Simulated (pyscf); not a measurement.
This saddle point was located with ωB97X-D3(BJ)/def2-SVP in PySCF.

```
Si
O 1 1.6494
H 2 0.9638 1 116.25
O 1 1.6495 2 120.00 3 81.20
H 4 0.9638 1 116.20 2 -81.11
H 1 1.4981 2 102.10 3 -167.00
H 1 1.6697 6 80.41 4 117.72
Cl 7 2.0989 1 73.04 6 -179.94
```
Charge 0, spin multiplicity 2.

Surface: doublet, charge 0. Lowest wavenumbers (cm⁻¹): 286i, 190, 246, 330, 339.

### Question
Which two sides does it connect, and which bonds change?

### Answer
HO–SiH(OH)–Cl + H atom (H•) <-> HO–SiH₂–OH + Cl atom (Cl•), a substitution at Si read from left to right: Cl–Si broken and H–Si formed. At ωB97M-D3(BJ)/def2-TZVP it lies +15.7 kcal/mol from the left side and -5.2 kcal/mol from the right (each side as separated species at their lowest minima found). On the product side the descent ends in a bound adduct, 10.7 kcal/mol under the separated species and 3.7 kcal/mol under the saddle at ωB97X-D3(BJ)/def2-TZVP. At ωB97M-D3(BJ) the saddle lies under the separated products, which points to a path from their complex (located at ωB97X-D3(BJ) alone), and parting the products costs more than the saddle. The same reactants have a lower exit, to HO–Si•(OH)–Cl + H₂ (barrier +7.3 kcal/mol at ωB97M-D3(BJ)/def2-TZVP, against +15.7 kcal/mol here). This is the saddle that the search found; another between the same sides may lie lower. The angle at the attacked Si is 143°. Left out: the spin-orbit lowering of Cl.
